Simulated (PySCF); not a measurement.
5-methyl-isothiazole, C4H5NS.
Bonds: C1–C2, C2–C3 (aromatic), C3–C4 (aromatic), C4–N5 (aromatic), N5–S6 (aromatic), C2–S6 (aromatic). Hydrogens: H7, H8, H9 on C1; H10 on C3; H11 on C4.

Computed by this run: PBE0-D3(BJ)/def2-SVP geometry optimisation, gas phase in PySCF 2.14.0; density fitting, grid level 1; the optimiser is geomeTRIC in internal coordinates, started from an MMFF94s structure.

The end geometry, which sets the zero of energy:
```
atom  x, y, z in Å
C1     -1.7007    0.3847    0.3478
C2     -0.2358    0.1170    0.2747
C3      0.5087   -0.3376   -0.7883
C4      1.8828   -0.4397   -0.4358
N5      2.2075   -0.0996    0.7886
S6      0.8379    0.3704    1.5972
H7     -2.1532   -0.0693    1.2423
H8     -1.9084    1.4660    0.3856
H9     -2.2069   -0.0257   -0.5365
H10     0.0929   -0.5871   -1.7651
H11     2.6751   -0.7793   -1.1104
```

**Question.** These geometries come from the run, each turned onto the end geometry. Order them by energy, lowest first.
A.
```
atom  x, y, z in Å
C1     -1.6964    0.3918    0.3530
C2     -0.2403    0.1294    0.2459
C3      0.5019   -0.3787   -0.8012
C4      1.8773   -0.4518   -0.4392
N5      2.2018   -0.0404    0.7829
S6      0.8187    0.4601    1.5509
H7     -2.1390   -0.1942    1.1651
H8     -1.8879    1.4527    0.5439
H9     -2.2111    0.1204   -0.5746
H10     0.0942   -0.6772   -1.7574
H11     2.6806   -0.8119   -1.0693
```
B.
```
atom  x, y, z in Å
C1     -1.6962    0.3904    0.3443
C2     -0.2318    0.1171    0.2784
C3      0.5032   -0.3436   -0.7888
C4      1.8767   -0.4426   -0.4323
N5      2.2138   -0.0415    0.7712
S6      0.8343    0.3210    1.6155
H7     -2.1517   -0.0710    1.2331
H8     -1.9023    1.4718    0.3898
H9     -2.1993   -0.0121   -0.5454
H10     0.0832   -0.6079   -1.7600
H11     2.6701   -0.7816   -1.1059
```
C.
```
atom  x, y, z in Å
C1     -1.6972    0.3836    0.3466
C2     -0.2319    0.1183    0.2765
C3      0.5042   -0.3366   -0.7924
C4      1.8763   -0.4362   -0.4322
N5      2.2087   -0.1057    0.7925
S6      0.8425    0.3724    1.5996
H7     -2.1498   -0.0685    1.2419
H8     -1.9066    1.4647    0.3807
H9     -2.2016   -0.0305   -0.5371
H10     0.0873   -0.5860   -1.7690
H11     2.6682   -0.7755   -1.1071
```

**Answer.** C (0.003 eV), A (0.023 eV), B (0.040 eV).

In the order of the answer:

```csv
step,E above end (eV),largest force (eV/Å),rms force component (eV/Å),rms distance from end (Å),rms bond change (Å),bond most changed (Å)
4,0.003,0.27,0.072,0.006,0.000,N5–S6 -0.001
0,0.023,1.12,0.307,0.095,0.009,C4–N5 +0.018
2,0.040,0.72,0.196,0.027,0.000,C4–N5 +0.001
```

What follows is the cost of the whole optimisation. The run took 45 s of wall time on one thread, x86-64 server, on a shared host.
